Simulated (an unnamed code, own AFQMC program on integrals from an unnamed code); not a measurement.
Two steps: the unnamed code writes the Fock matrix and Cholesky factors of the valence space, and afqmc projects on them the lowest state that overlaps trial and start.

```yaml
crystal:
  periodic: [false, false, false]
  atoms:
    - {symbol: C, position_ang: [-0.205605, -1.373342, 1.522286]}
    - {symbol: O, position_ang: [0.783933, -1.233676, 0.608229]}
    - {symbol: Zr, position_ang: [0.543470, 0.239552, -1.259371]}
    - {symbol: O, position_ang: [1.818778, 1.662487, -1.631708]}
    - {symbol: O, position_ang: [-0.993544, -0.865977, -1.778666]}
    - {symbol: H, position_ang: [0.053796, -2.054200, 2.350002]}
    - {symbol: H, position_ang: [-1.087419, -1.768796, 0.962933]}
    - {symbol: H, position_ang: [-0.560542, -0.379537, 1.872539]}
    - {symbol: H, position_ang: [2.346107, 2.371706, -1.994543]}
    - {symbol: H, position_ang: [-1.700325, -1.230337, -2.309292]}
basis:
  gaussian: {orbitals: def2-SVP}
magnetization: {spin_polarized: true, initial_magnetization: 3}
correlation: {method: ccsd_t, electrons: outside_noble_gas, hamiltonian_folder: ham}
```

```sh
$ dft run in.yaml --threads 1 --pin off --events-out ev --progress --plain --max-ram 16896MiB --backend cuda --devices 0, --max-vram 18GiB
```

afqmc runs on the folder ham with

```
--method phaseless --trial cisd --walkers 800 --populations 20 --least-time 60 --time-step 0.005 --steps-per-block 50 --equilibration-blocks 40 --max-blocks 4000 --target-error 0.00034 --factor-cut 1e-05 --start spin_pure --seed 4442 --release-times 0.24,0.48,0.8,1.2 --release-step 0.04 --release-every 5 --taylor-order 6
```

Times are imaginary, in 1/Eh. The walk had a cap of 339 s. With eight or more populations the least sampling time is a fifth of least-time, and the error comes from their spread. Core potentials past Kr, no spin–orbit coupling.

afqmc prints:

```
orbitals 104  electrons 17 14  factors 889 of 1123
reference energy -311.72149413 Eh
CCSD correlation -0.78004964 Eh in 25 cycles, weight of the determinant in the CISD state 0.7775
energy of the start -312.500619 Eh
 block  time / (1/Eh)  mean weight  energy / Eh
     1     0.250  0.9987  -312.473838
     2     0.500  0.9993  -312.488249
     3     0.750  0.9990  -312.498081
     4     1.000  1.0011  -312.507831
     5     1.250  1.0003  -312.517094
    10     2.500  0.9982  -312.516838
    25     6.250  1.0001  -312.526105
    40    10.000  0.9978  -312.524983
    55    13.750  0.9988  -312.529989
    70    17.500  0.9989  -312.524901
    85    21.250  0.9994  -312.525454
   100    25.000  1.0008  -312.527460
   115    28.750  0.9994  -312.514095
   130    32.500  1.0007  -312.528531
   139    34.750  0.9988  -312.525275
error from the spread of 20 populations
released: time / (1/Eh)  energy / Eh  error  mean overlap
  0.24  -312.525530  0.000956  0.9891
  0.48  -312.525404  0.001063  0.9799
  0.80  -312.524899  0.001111  0.9670
  1.20  -312.523535  0.001504  0.9547
energy -312.523895 +/- 0.000755 Eh
(rows thinned)
```

The run passed its tests (sampling time, drift between the halves within three errors, error under three times the target), which doesn't prove that it has relaxed, ending at its cap on processor time.

Against this walk (error 20.5 meV) on the same determinant: CCSD(T) 70.4 meV higher. The error is statistical and leaves out the bias of the constraint. None of these is a sure reference here. Released to 1.20 1/Eh the energy moves by 10 ± 46 meV (both errors), within twice the noise.

Cautions: constraint bias not in the error; error above the target (20.5 against 9.3 meV); no spin-orbit coupling; outer-core shells of the metal frozen; higher spins were not checked.

The walk took 5.7 min on 1 × NVIDIA H100 80GB HBM3 with 2 threads of AMD EPYC 7R13 Processor (Zen 3) (shared host) (the card was shared). The log's last line is the phaseless energy.
